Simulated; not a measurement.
Job for the program: R-CCSD(T)/aug-cc-pVDZ on CH2O (SMILES C=O) with ghost functions, monomers drawn apart or pushed together.

Input:
```yaml
crystal:
  periodic: [false, false, false]
  atoms:
    - {symbol: C, position_ang: [-0.06552136, 0.54432634, 3.26178547]}
    - {symbol: O, position_ang: [0.50113844, -0.46229225, 2.92746230]}
    - {symbol: H, position_ang: [-0.22954785, 0.78370405, 4.32811821]}
    - {symbol: H, position_ang: [-0.44365292, 1.26816602, 2.51828380]}
basis:
  gaussian:
    orbitals: aug-cc-pVDZ
    ghost_atoms:
      - {symbol: C, position_ang: [0.43440576, -0.15437601, -0.13975507]}
      - {symbol: O, position_ang: [-0.14454213, 0.89753345, -0.22196946]}
      - {symbol: H, position_ang: [-0.10029360, -1.12086560, -0.13961675]}
      - {symbol: H, position_ang: [1.53564523, -0.21590842, -0.08094594]}
magnetization: {spin_polarized: false}
correlation: {method: ccsd_t, electrons: outside_noble_gas}
scf: {lower_state_search: off}
```

Problem. Predict the final total energy.

Solution. -114.2449 hartree (reference determinant -113.8856, T1 diagnostic 0.016).

Problem. How many basis functions does it have, and what does it roughly cost on one machine?

Solution. 128 functions; around 14 core-seconds (rough).
